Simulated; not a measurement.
## What each rung costs, and what it gives

The pair of HCN (SMILES C#N, atoms 1–3) and CO2 (SMILES O=C=O, atoms 4–6), both closed shells, in one local arrangement (a lower one may exist), relaxed at PBE0-D4/def2-TZVP:

```xyz
6
angstrom
C -0.1198 0.0074 -1.7487
N 0.9856 -0.0915 -1.4644
H -1.1531 0.1000 -2.0067
O 1.1750 -0.1004 2.1432
C 0.0984 -0.0055 1.7363
O -0.9862 0.0900 1.3403
```

Interaction energies are counterpoise-corrected; the time is that of the whole pair.

Program: an electronic-structure code. Basis: as named in each row. Cores are frozen in the correlated methods. B3LYP uses VWN-RPA correlation. Extrapolation: Hartree–Fock as exp(−7.88 √X), correlation as X^−2.97.

Times are rough, for one single point on 4 threads of a shared host (Arm Neoverse V1).

The estimate by CCSD(T) at an estimated basis limit (MP2 extrapolated from triple and quadruple zeta, plus CCSD(T) − MP2 in triple zeta) is -7.0 kJ/mol.

| method | basis | time (s) | interaction energy (kJ/mol) | method less estimate |
| --- | --- | --- | --- | --- |
| HF | STO-3G | under 1 | -1.4 | 5.6 |
| PBE-D4 | STO-3G | under 1 | -4.6 | 2.4 |
| SPW92 | def2-SVP | under 1 | -8.5 | -1.5 |
| PBE-D4 | def2-SVP | under 1 | -6.9 | 0.1 |
| PBE0-D4 | def2-SVP | under 1 | -7.1 | -0.1 |
| B3LYP-D4 | 6-31G | under 1 | -7.7 | -0.7 |
| PBE-D4 | def2-TZVPPD | 1 | -7.4 | -0.4 |
| revPBE-D4 | def2-TZVPPD | 1 | -6.9 | 0.1 |
| CCSD(T) | def2-SVP | 2 | -3.6 | 3.3 |
| BLYP-D4 | def2-TZVPPD | 2 | -6.7 | 0.3 |
| wB97M-V | def2-SVP | 2 | -6.9 | 0.1 |
| PBE0-D4 | def2-TZVPPD | 2 | -7.3 | -0.3 |
| B3LYP-D4 | def2-TZVPPD | 2 | -7.3 | -0.3 |
| HSE06-D4 | def2-TZVPPD | 2 | -7.2 | -0.2 |
| r2SCAN-D4 | def2-TZVPPD | 2 | -7.4 | -0.4 |
| B2PLYP | def2-TZVPPD | 4 | -4.2 | 2.8 |
| B97M-V | def2-TZVPPD | 4 | -6.8 | 0.2 |
| wB97X-V | def2-TZVPPD | 4 | -7.4 | -0.4 |
| wB97M-V | def2-TZVPPD | 5 | -7.2 | -0.2 |
| MP2 | def2-QZVPPD | 9 | -7.0 | 0.0 |
| CCSD(T) | def2-TZVPPD | 64 | -6.2 | 0.8 |

No T1 diagnostic of these runs exceeds 0.019.
